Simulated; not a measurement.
## How the band gap of spinel ZnGa2O4 moves with the method

No measured value is used here.

```csv
level (code),value (eV)
LDA+SOC,2.53 (indirect)
r²SCAN+SOC,3.21 (indirect)
Hartree–Fock,13.44 (indirect)
```

Computed values are for a static lattice. Spin–orbit coupling is included only where a level's name says +SOC; with heavier elements it mostly lowers gaps and can invert bands.  Values are at the measured cell (atoms relaxed with PBEsol); Hartree–Fock is at the same cell, not relaxed at this level. Cutoffs and k meshes differ between the levels. The program's density-functional and Hartree–Fock values are scalar-relativistic unless marked +SOC, with PAW data made under PBE.

The program is a first-principles code.
